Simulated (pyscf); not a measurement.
`[OH][SiH2][NH][GaH2]` + `[H][H]` → `[NH2][SiH2][OH]` + `[GaH3]` (four-centre exchange; singlet surface; Ga–N, H–H broken, H–N, Ga–H formed). Optimised with ωB97X-D3(BJ)/def2-SVP in PySCF. Energies in kcal/mol from the separated reactants.

| level | barrier | reaction energy |
|---|---|---|
| r²SCAN/def2-TZVP | ___ | +8.9 |
| B3LYP-D3(BJ)/def2-TZVP | ___ | ___ |
| PBE0-D3(BJ)/def2-TZVP | 17.5 | +6.7 |
| M06-2X/def2-TZVP | 23.5 | +12.8 |
| ωB97M-D3(BJ)/def2-TZVP | 21.0 | +5.7 |
| HF/def2-TZVP | 32.0 | +1.0 |

Task: Some entries are withheld; supply them.

Result: 
- r²SCAN/def2-TZVP, barrier: 18.2
- B3LYP-D3(BJ)/def2-TZVP, barrier: 19.7
- B3LYP-D3(BJ)/def2-TZVP, reaction energy: +6.1

The functionals in the table span 6.0 kcal/mol in this barrier, from PBE0-D3(BJ) to M06-2X. On the product side the descent ends in an adduct with a Ga–N contact, 24.8 kcal/mol under the separated species and 36.7 kcal/mol under the saddle at ωB97X-D3(BJ)/def2-TZVP. What is counted as broken (Ga–N) persists as a longer contact in the product adduct; parting that adduct is a step of its own. At the saddle there is also a short Ga–H contact that neither side keeps. HO–SiH₂–NH–GaH₂ is closed into a four-membered ring by a dative Ga–O contact. This is the saddle that the search found; another between the same sides may lie lower. Elements up to Kr have no core potential and no relativistic terms here.
